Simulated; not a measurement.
## Spinel ZnGa2O4: smallest direct gap on the k points sampled by level of theory

No measured value is used here.

| level (code) | value (eV) |
|---|---|
| LDA+SOC | … |
| PBE | 2.80 |
| PBE+SOC | 2.79 |
| r²SCAN | 3.39 |
| r²SCAN+SOC | 3.38 |
| LC-ωPBE | 10.04 |
| Hartree–Fock | 13.66 |

Task: What belongs in the gaps?

Result: 
- LDA+SOC, value (eV): 2.72

At these levels the smallest gap is indirect and lower: LDA+SOC 2.53, PBE 2.61, PBE+SOC 2.61, r²SCAN 3.21, r²SCAN+SOC 3.21, LC-ωPBE 9.83, Hartree–Fock 13.44 eV. Computed values are for a static lattice. Spin–orbit coupling is included only where a level's name says +SOC; with heavier elements it mostly lowers gaps and can invert bands.  All values are at the same measured cell (atoms relaxed with PBEsol). Cutoffs and k meshes differ between the levels. The program's density-functional and Hartree–Fock values are scalar-relativistic unless marked +SOC, with PAW data made under PBE.
